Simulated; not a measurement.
Relaxation of C₅H₁₀ (15 atoms, charge 0, multiplicity 1), to a largest force component of 0.015 eV/Å in at most 40 steps.

Level of theory: RKS PBE0-D4/STO-3G.

```xyz
15
Properties=species:S:1:pos:R:3:forces:R:3
C -0.963 -1.712 0.430 -3.28 2.10 -1.01
C -0.013 -0.569 0.501 -0.21 1.98 -0.76
C 0.862 -0.434 1.708 -0.74 4.14 2.75
C 1.501 -0.703 0.449 0.13 -4.03 -2.53
C 2.323 0.231 -0.311 0.20 2.17 -3.22
H -1.923 -1.371 0.954 1.37 -0.88 -0.60
H -0.584 -2.574 0.881 0.77 -2.17 0.97
H -1.244 -1.882 -0.623 0.11 -0.42 0.24
H -0.460 0.365 0.047 0.84 -0.94 0.75
H 0.982 0.614 2.106 -0.11 -1.30 -0.25
H 0.811 -1.166 2.472 -0.01 -1.15 1.01
H 1.865 -1.736 0.279 -0.34 0.27 0.40
H 2.360 -0.020 -1.435 -0.35 0.37 1.88
H 3.342 0.210 0.014 1.25 0.12 0.56
H 1.926 1.259 -0.196 0.36 -0.26 -0.20
```

Where does it end, and by what steps?

The run converged. Limits of this set-up: minimal basis. After 6 steps the energy has fallen by 0.663 eV; H6 moved furthest, 0.12 Å.

```json
{"step": "0", "energy less start (eV)": "0.0000", "largest force component (eV/Å)": "4.140", "accepted": "yes"}
{"step": "1", "energy less start (eV)": "-0.6294", "largest force component (eV/Å)": "0.969", "accepted": "yes"}
{"step": "2", "energy less start (eV)": "-0.6433", "largest force component (eV/Å)": "0.364", "accepted": "yes"}
{"step": "3", "energy less start (eV)": "-0.6413", "largest force component (eV/Å)": "0.392", "accepted": "no"}
{"step": "4", "energy less start (eV)": "-0.6590", "largest force component (eV/Å)": "0.143", "accepted": "yes"}
{"step": "5", "energy less start (eV)": "-0.6632", "largest force component (eV/Å)": "0.015", "accepted": "yes"}
{"step": "6", "energy less start (eV)": "-0.6633", "largest force component (eV/Å)": "0.005", "accepted": "yes"}
```

```xyz
15
Properties=species:S:1:pos:R:3
C -1.003 -1.703 0.411
C -0.035 -0.526 0.520
C 0.854 -0.371 1.744
C 1.468 -0.748 0.405
C 2.343 0.248 -0.354
H -1.944 -1.482 0.933
H -0.564 -2.605 0.859
H -1.237 -1.918 -0.640
H -0.409 0.408 0.087
H 1.031 0.638 2.124
H 0.801 -1.139 2.518
H 1.785 -1.792 0.309
H 2.348 0.022 -1.429
H 3.379 0.210 0.009
H 1.968 1.271 -0.218
```

Whether the end is a true minimum wasn't checked by a vibrational analysis.

Run time: 21 s on 1 thread of Arm Neoverse V1 (shared host), peak memory 0.097 GiB.
